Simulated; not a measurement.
The same path of C$_{2}$H$_{3}$NO (7 atoms, charge 0, multiplicity 1) was run twice with different band settings. The coordinate that changes most is the height of N1 over the plane of its neighbours.

Theory: RKS PBE-D4/def2-SVP.

Relaxed end points:

```xyz
7
Properties=species:S:1:pos:R:3
N -0.614 0.924 -0.266
C 0.530 0.209 0.227
C 0.537 -1.126 0.207
O 0.475 -2.303 0.156
H -0.802 0.749 -1.260
H -1.471 0.731 0.265
H 1.408 0.747 0.625
```

```xyz
7
Properties=species:S:1:pos:R:3
N -0.619 0.923 -0.256
C 0.530 0.210 0.228
C 0.542 -1.126 0.196
O 0.481 -2.302 0.139
H -1.476 0.715 0.270
H -0.803 0.764 -1.253
H 1.406 0.748 0.629
```

Common settings: spring 5.0 eV/Å²; optimiser quadratic models (default); start path IDPP; force threshold 0.03 eV/Å; iteration limit 60; end points relaxed.

| run | movable images | climbing image |
| --- | --- | --- |
| 1 | 5 | yes |
| 2 | 8 | no |

Q: What does each run give, and how far can it be trusted?

A: Run 1: converged after 8 iterations, highest image 0.297 eV above the first end. A vibrational analysis at the climbing image gives 2 clearly imaginary modes (641i, 325i cm⁻¹): a point of higher order, so a lower path passes nearby.
Run 2: converged after 9 iterations, highest image 0.194 eV above the first end. No image climbed, so the highest image needn't sit at the top of the path.

Wall times: PBE-D4/def2-SVP relaxation (2 runs, 7 atoms), 13 to 19 s each; PBE-D4/def2-SVP vibrational analysis, 23 s; PBE-D4/def2-SVP path search (2 runs, 7 atoms), 36 to 65 s each. They ran on one thread (processor not recorded). Each time covers all that its run computed. The program was a development build.
